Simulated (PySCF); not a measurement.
Gas-phase reaction: 4 (CH3)2Si + 2 SiHCl3 = i-Si4H10 + 2 SiCl3 + 2 C4H8 (1-butene)

Method: PySCF energies plus ideal-gas RRHO corrections (1 bar). † marks an energy on the PBE0/def2-TZVP geometry and frequencies; other levels use their own. MP2 freezes the core. Open shells (unrestricted): SiCl3 (multiplicity 2); the rest are closed-shell singlets. (CH3)2Si: computed as isolated molecules; such fragments, hydroxides, amides, oligomers or adducts are transient or little studied in the gas. MP2 isn't extrapolated to the basis-set limit.

MP2/def2-TZVPP† gives ΔH°(298 K) = -111 kJ.

Problem. What do LDA/def2-TZVP†, PBE/def2-SVP, MP2/def2-SVP† give?

Solution. LDA/def2-TZVP†: -159 kJ; PBE/def2-SVP: -190 kJ; MP2/def2-SVP†: -165 kJ. For scale, ΔH°(298 K) is -111 kJ at this level, -57 kJ at ωB97M-V/def2-TZVP†, and runs from -190 to -57 kJ over the 17 levels computed.
